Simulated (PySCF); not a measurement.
# One shape, several levels: C6H8 (cyclobutane, 1,2-bis(methylene)-)

Wanted: a comparison of 6 runs (HF/STO-3G, HF/3-21G, B3LYP/6-31G*, r2SCAN/6-31G**, MP2/def2-SVP) of C6H8 (cyclobutane, 1,2-bis(methylene)-). The job is set up through a Python script.

The calculation is run with PySCF 2.14.0.

### 1 Starting point

C6H8 has 14 atoms, charge 0, and is taken as a singlet. As SMILES, `C=C1CCC1=C`. Geometry: relaxed at GFN2-xTB.

Bond lengths: C1–C2 1.323 Å, C2–C3 1.510 Å, C3–C4 1.544 Å, C2–C5 1.464 Å, C4–C5 1.510 Å, C5–C6 1.323 Å, C1–H7 1.077 Å, C1–H8 1.077 Å, C3–H9 1.089 Å, C3–H10 1.089 Å, C4–H11 1.089 Å, C4–H12 1.089 Å, C6–H13 1.077 Å, C6–H14 1.078 Å. Some angles: C1–C2–C3 133.8°, C1–C2–C5 134.7°, C3–C2–C5 91.5°, C2–C3–C4 88.5°, C3–C4–C5 88.5°, C2–C5–C4 91.5°, C2–C5–C6 134.7°, C4–C5–C6 133.8°, C2–C1–H7 121.6°, C2–C1–H8 121.6°.

### 2 Energy and gradient at HF/STO-3G (run 1)

start.xyz

```xyz
14
C6H8
C     -0.924690    -0.911200     1.582970
C     -0.153060    -0.449090     0.612630
C      1.263710    -0.737950     0.176530
C      1.085500     0.303650    -0.949790
C     -0.322630     0.536840    -0.455940
C     -1.310570     1.325640    -0.846090
H     -0.575840    -1.661030     2.273400
H     -1.932960    -0.558350     1.718140
H      2.022200    -0.487460     0.916600
H      1.429260    -1.758690    -0.165390
H      1.736950     1.173140    -0.876470
H      1.147040    -0.098290    -1.960110
H     -2.260540     1.332560    -0.338890
H     -1.204370     1.990220    -1.687580
```

job.py

```python
import pyscf.grad
from pyscf import gto, scf

system = gto.M(
    atom='start.xyz',
    basis='sto-3g',
    charge=0,
    verbose=4,
    spin=0,
    max_memory=1860,
)

myscf = scf.RHF(system)
myscf.conv_tol = 1e-10
myscf.kernel()
if not myscf.converged:
    myscf = myscf.newton().run(myscf.mo_coeff, myscf.mo_occ)

e_tot = myscf.e_tot
print(f'total energy: {e_tot:.8f} hartree')
grad = myscf.Gradients().kernel()
dip = myscf.dip_moment()
pop, q = myscf.mulliken_pop()
```

Launch:

```bash
$ OMP_NUM_THREADS=1 python job.py
```

The program printed:

```text
PySCF version 2.14.0

[... 66 lines left out ...]
converged SCF energy = -228.995190419365
total energy: -228.99519042 hartree
[... 11 lines left out ...]
Dipole moment(X, Y, Z, Debye):  0.29208, -0.05561, -0.09762
[... 14 lines left out ...]
pop of  2 C 2py           0.98983
pop of  2 C 2pz           0.98180
pop of  3 C 1s            1.99212
pop of  3 C 2s            1.18019
pop of  3 C 2px           0.97175
pop of  3 C 2py           0.98994
pop of  3 C 2pz           0.98158
pop of  4 C 1s            1.99302
pop of  4 C 2s            1.12861
pop of  4 C 2px           0.94921
pop of  4 C 2py           0.96618
pop of  4 C 2pz           0.95567
pop of  5 C 1s            1.99288
pop of  5 C 2s            1.14857
pop of  5 C 2px           0.99093
pop of  5 C 2py           1.00587
pop of  5 C 2pz           1.00685
pop of  6 H 1s            0.93623
pop of  7 H 1s            0.93547
pop of  8 H 1s            0.93744
pop of  9 H 1s            0.93745
pop of  10 H 1s           0.93742
pop of  11 H 1s           0.93747
pop of  12 H 1s           0.93551
pop of  13 H 1s           0.93626
 ** Mulliken atomic charges  **
charge of    0C =     -0.14517
charge of    1C =      0.00734
charge of    2C =     -0.11556
charge of    3C =     -0.11558
charge of    4C =      0.00731
charge of    5C =     -0.14509
charge of    6H =      0.06377
charge of    7H =      0.06453
charge of    8H =      0.06256
charge of    9H =      0.06255
charge of   10H =      0.06258
charge of   11H =      0.06253
charge of   12H =      0.06449
charge of   13H =      0.06374
```

Wall time 4.8 s (1 thread of Intel Xeon at 2.70GHz, shared host); peak memory 0.12 GiB.

### 3 Energy and gradient at HF/3-21G (run 2)

calc.py

```python
from pyscf import gto, scf

molecule = gto.M(
    atom='''
C   -0.924690  -0.911200   1.582970
C   -0.153060  -0.449090   0.612630
C    1.263710  -0.737950   0.176530
C    1.085500   0.303650  -0.949790
C   -0.322630   0.536840  -0.455940
C   -1.310570   1.325640  -0.846090
H   -0.575840  -1.661030   2.273400
H   -1.932960  -0.558350   1.718140
H    2.022200  -0.487460   0.916600
H    1.429260  -1.758690  -0.165390
H    1.736950   1.173140  -0.876470
H    1.147040  -0.098290  -1.960110
H   -2.260540   1.332560  -0.338890
H   -1.204370   1.990220  -1.687580
''',
    verbose=3,
    max_memory=1860,
    basis='3-21g',
)

calc0 = scf.RHF(molecule)
calc0.conv_tol = 1e-10
calc0.kernel()
if not calc0.converged:
    calc0 = calc0.newton().run(calc0.mo_coeff, calc0.mo_occ)

etot = calc0.e_tot
print(f'total energy: {etot:.8f} hartree')
grad = calc0.nuc_grad_method().kernel()
dip = calc0.dip_moment()
pop, q = calc0.mulliken_pop()
```

Launch:

```bash
$ OMP_NUM_THREADS=1 python calc.py
```

The program printed:

```text
converged SCF energy = -230.496342039949
total energy: -230.49634204 hartree
--------------- RHF gradients ---------------
         x                y                z
0 C    -0.0048146379    -0.0033862181     0.0072553135
1 C     0.0200883785     0.0143614455    -0.0282311500
2 C    -0.0227727444     0.0194965127    -0.0102214892
3 C    -0.0173698601    -0.0118902871     0.0235338599
4 C     0.0265147481    -0.0231850604     0.0127832240
5 C    -0.0063456033     0.0058529189    -0.0031119930
6 H     0.0006181560    -0.0020391902     0.0018719540
7 H    -0.0020924311     0.0005628294     0.0002939591
8 H     0.0035464579     0.0000973731     0.0034761022
9 H     0.0012792478    -0.0048877021    -0.0006627117
10 H     0.0028467595     0.0039997144    -0.0006926628
11 H     0.0006014816    -0.0008994934    -0.0049552586
12 H    -0.0020906313     0.0000189109     0.0009609940
13 H    -0.0000093213     0.0018982465    -0.0023001414
----------------------------------------------
Dipole moment(X, Y, Z, Debye):  0.35991, -0.06942, -0.12079
 ** Mulliken pop  **
pop of  0 C 1s            1.98720
pop of  0 C 2s            0.39473
pop of  0 C 3s            0.97856
pop of  0 C 2px           0.56656
pop of  0 C 2py           0.49232
pop of  0 C 2pz           0.53935
pop of  0 C 3px           0.49283
pop of  0 C 3py           0.55686
pop of  0 C 3pz           0.44716
pop of  1 C 1s            1.98877
pop of  1 C 2s            0.39931
pop of  1 C 3s            0.81209
pop of  1 C 2px           0.55918
pop of  1 C 2py           0.48976
pop of  1 C 2pz           0.55242
pop of  1 C 3px           0.38353
pop of  1 C 3py           0.43334
pop of  1 C 3pz           0.39772
pop of  2 C 1s            1.98973
pop of  2 C 2s            0.34887
pop of  2 C 3s            1.10904
pop of  2 C 2px           0.54378
pop of  2 C 2py           0.54809
pop of  2 C 2pz           0.52845
pop of  2 C 3px           0.37790
pop of  2 C 3py           0.50436
pop of  2 C 3pz           0.46821
pop of  3 C 1s            1.98973
pop of  3 C 2s            0.34887
pop of  3 C 3s            1.10905
pop of  3 C 2px           0.53332
pop of  3 C 2py           0.53686
pop of  3 C 2pz           0.55014
pop of  3 C 3px           0.37562
pop of  3 C 3py           0.50209
pop of  3 C 3pz           0.47276
pop of  4 C 1s            1.98877
pop of  4 C 2s            0.39931
pop of  4 C 3s            0.81206
pop of  4 C 2px           0.58156
pop of  4 C 2py           0.51351
pop of  4 C 2pz           0.50629
pop of  4 C 3px           0.38471
pop of  4 C 3py           0.43519
pop of  4 C 3pz           0.39473
pop of  5 C 1s            1.98720
pop of  5 C 2s            0.39471
pop of  5 C 3s            0.97863
pop of  5 C 2px           0.58007
pop of  5 C 2py           0.50647
pop of  5 C 2pz           0.51156
pop of  5 C 3px           0.43822
pop of  5 C 3py           0.49851
pop of  5 C 3pz           0.56020
pop of  6 H 1s            0.47355
pop of  6 H 2s            0.31154
pop of  7 H 1s            0.47391
pop of  7 H 2s            0.31175
pop of  8 H 1s            0.46625
pop of  8 H 2s            0.30331
pop of  9 H 1s            0.46613
pop of  9 H 2s            0.30341
pop of  10 H 1s           0.46622
pop of  10 H 2s           0.30323
pop of  11 H 1s           0.46618
pop of  11 H 2s           0.30345
pop of  12 H 1s           0.47383
pop of  12 H 2s           0.31189
pop of  13 H 1s           0.47344
pop of  13 H 2s           0.31166
 ** Mulliken atomic charges  **
charge of    0C =     -0.45557
charge of    1C =     -0.01613
charge of    2C =     -0.41843
charge of    3C =     -0.41843
charge of    4C =     -0.01612
charge of    5C =     -0.45558
charge of    6H =      0.21492
charge of    7H =      0.21434
charge of    8H =      0.23044
charge of    9H =      0.23046
charge of   10H =      0.23055
charge of   11H =      0.23037
charge of   12H =      0.21429
charge of   13H =      0.21490
```

Run time: 4.2 s. Hardware: 1 thread of Intel Xeon at 2.70GHz, shared host; peak memory 0.14 GiB.

Runs 3 to 5 aren't shown in full; the table further down has their settings and results.

### 4 Energy and forces at MP2/def2-SVP (run 6)

input.xyz

```xyz
14

C     -0.924690    -0.911200     1.582970
C     -0.153060    -0.449090     0.612630
C      1.263710    -0.737950     0.176530
C      1.085500     0.303650    -0.949790
C     -0.322630     0.536840    -0.455940
C     -1.310570     1.325640    -0.846090
H     -0.575840    -1.661030     2.273400
H     -1.932960    -0.558350     1.718140
H      2.022200    -0.487460     0.916600
H      1.429260    -1.758690    -0.165390
H      1.736950     1.173140    -0.876470
H      1.147040    -0.098290    -1.960110
H     -2.260540     1.332560    -0.338890
H     -1.204370     1.990220    -1.687580
```

job.py

```python
# C=C1CCC1=C
from pyscf import gto, mp

mol = gto.M(
    atom='input.xyz',
    basis='def2-svp',
    verbose=4,
    charge=0,
    max_memory=1860,
    spin=0,
)

hf = mol.RHF()
hf.conv_tol = 1e-10
hf.kernel()
if not hf.converged:
    hf = hf.newton().run(hf.mo_coeff, hf.mo_occ)

pt = mp.MP2(hf, frozen=6).run()
e_final = pt.e_tot
print('E(%s) = %.9f' % ('MP2', e_final))
grad = pt.nuc_grad_method().kernel()
hf.analyze()
```

Launch:

```bash
$ OMP_NUM_THREADS=1 python job.py
```

The program printed:

```text
PySCF version 2.14.0

[... 98 lines left out ...]
MO #4   energy= -11.2263089355196  occ= 2
[... 11 lines left out ...]
MO #16  energy= -0.579889453750502 occ= 2
[... 11 lines left out ...]
MO #28  energy= 0.248914667835656  occ= 0
[... 11 lines left out ...]
MO #40  energy= 0.612120942864018  occ= 0
[... 11 lines left out ...]
MO #52  energy= 0.883385158336997  occ= 0
[... 11 lines left out ...]
MO #64  energy= 1.15684519320264   occ= 0
[... 11 lines left out ...]
MO #76  energy= 1.79533734750474   occ= 0
[... 11 lines left out ...]
MO #88  energy= 2.06238407838969   occ= 0
[... 11 lines left out ...]
MO #100 energy= 2.46676051125861   occ= 0
[... 11 lines left out ...]
MO #112 energy= 3.00650199118326   occ= 0
[... 11 lines left out ...]
MO #124 energy= 3.83123074949546   occ= 0
[... 102 lines left out ...]
pop of  9 H 2s            0.00832
pop of  9 H 2px           0.00011
pop of  9 H 2py           0.00160
pop of  9 H 2pz           0.00020
pop of  10 H 1s           0.90465
pop of  10 H 2s           0.00833
pop of  10 H 2px          0.00067
pop of  10 H 2py          0.00118
pop of  10 H 2pz          0.00007
pop of  11 H 1s           0.90473
pop of  11 H 2s           0.00832
pop of  11 H 2px          0.00007
pop of  11 H 2py          0.00026
pop of  11 H 2pz          0.00158
pop of  12 H 1s           0.89396
pop of  12 H 2s           0.00954
pop of  12 H 2px          0.00157
pop of  12 H 2py          0.00014
pop of  12 H 2pz          0.00055
pop of  13 H 1s           0.89388
pop of  13 H 2s           0.00960
pop of  13 H 2px          0.00012
pop of  13 H 2py          0.00086
pop of  13 H 2pz          0.00128
 ** Mulliken atomic charges  **
charge of    0C =     -0.22226
charge of    1C =      0.01818
charge of    2C =     -0.15464
charge of    3C =     -0.15465
charge of    4C =      0.01818
charge of    5C =     -0.22222
charge of    6H =      0.09429
charge of    7H =      0.09430
charge of    8H =      0.08509
charge of    9H =      0.08505
charge of   10H =      0.08511
charge of   11H =      0.08504
charge of   12H =      0.09425
charge of   13H =      0.09426
Dipole moment(X, Y, Z, Debye):  0.41480, -0.07913, -0.13843
```

It took 53 s on 1 thread of Intel Xeon at 2.70GHz, shared host; peak memory 1.1 GiB.

### 5 All runs side by side

| run | level | integration grid | Cartesian functions | frozen core orbitals | energy (Eh) | dipole moment (D) of the reference | HOMO energy (eV) | LUMO energy (eV) | wall time |
| --- | --- | --- | --- | --- | --- | --- | --- | --- | --- |
| 1 | HF/STO-3G | – | no | – | -228.995190 | 0.31 | -7.14 | 6.60 | 4.8 s |
| 2 | HF/3-21G | – | no | – | -230.496342 | 0.39 | -8.58 | 3.16 | 4.2 s |
| 3 | B3LYP/6-31G* (spherical functions) | 5 | no | – | -233.375810 | 0.48 | -6.02 | -0.76 | 61 s |
| 4 | B3LYP/6-31G* (Cartesian functions) | 5 | yes | – | -233.380521 | 0.48 | -6.02 | -0.76 | 67 s |
| 5 | r2SCAN/6-31G** (spherical functions) | 5 | no | – | -233.235086 | 0.52 | -5.45 | -1.46 | 1.7 min |
| 6 | MP2/def2-SVP | – | no | 6 | -232.421848 | 0.44 | -8.65 | 2.82 | 53 s |

### 6 Summary of results

| quantity | value |
| --- | --- |
| run 6: total energy | -232.42185 Eh |
| run 6: dipole moment (Hartree–Fock density) | 0.44 D |
| run 6: HOMO energy (Hartree–Fock orbitals) | -8.65 eV |
| run 6: LUMO energy (Hartree–Fock orbitals) | 2.82 eV |
| run 6: HOMO–LUMO gap (Hartree–Fock orbitals) | 11.48 eV |
| run 6: correlation energy (6 core orbitals frozen) | -798.6 mEh |
| run 6: largest force on an atom | 0.783 eV/Å |

What this shows: Among the runs that give it from their own density at one geometry, the dipole moment runs from 0.31 D (HF/STO-3G) to 0.52 D (r2SCAN/6-31G**). Basis or surroundings differ between these two runs. Among the runs that give it from their own density at one geometry, the HOMO–LUMO gap runs from 3.98 eV (r2SCAN/6-31G**) to 13.74 eV (HF/STO-3G). Totals of different functionals can't be ranked against each other. All runs together took 4.9 min, the longest 1.7 min.
